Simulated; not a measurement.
Reaction: BHF2 (SMILES FBF) → BF2 (SMILES F[B]F, doublet) + H (doublet) (the B-H bond breaks)
Each species at its own B3LYP-D3(BJ)/def2-TZVP minimum.

Total energies in hartree. UHF or UKS for unpaired electrons; spin-orbit terms are left out. Correlated methods leave the cores frozen. No relativity. Where a partner has so few electrons that a lower coupled-cluster level is exact, that level stands in.

```tsv
species	HF/cc-pVTZ	CCSD(T)/cc-pVTZ	HF/cc-pVQZ	CCSD(T)/cc-pVQZ	CCSD(T)/cc-pVDZ	CCSDT(Q)/cc-pVDZ
1: BHF2 (difluoroborane, SMILES FBF)	-224.35366	-224.97843	-224.37207	-225.04920	-224.74382	-224.74517
2: BF2 (SMILES F[B]F, doublet)	-223.70714	-224.29755	-223.72596	-224.36761	-224.06659	-224.06803
3: H (doublet)	-0.49981	-0.49981	-0.49995	-0.49995	-0.49928	-0.49928
```

Problem. Work out the bond dissociation energy (enthalpy at 298 K, B3LYP-D3(BJ) rigid-rotor harmonic-oscillator terms) in kcal/mol: take Hartree-Fock from cc-pVQZ, extrapolate the CCSD(T) correlation energy as X^-3 (X = 3, 4), and add CCSDT(Q) - CCSD(T) in cc-pVDZ. The further terms named in the bracket sum to -0.00853 hartree. 1 hartree = 627.51 kcal/mol.

Solution. 
Species 1: correlation (64·(-0.67713) - 27·(-0.62477))/37 = -0.71534; step -0.00135; E1 = -224.37207 + (-0.71534) + (-0.00135) = -225.08876
Species 2: correlation (64·(-0.64165) - 27·(-0.59041))/37 = -0.67904; step -0.00144; E2 = -223.72596 + (-0.67904) + (-0.00144) = -224.40644
Species 3: correlation (64·(0.00000) - 27·(0.00000))/37 = 0.00000; step +0.00000; E3 = -0.49995 + (0.00000) + (+0.00000) = -0.49995
-1·E1 +1·E2 +1·E3 -0.00853 = 0.17384 hartree = 109.1 kcal/mol.
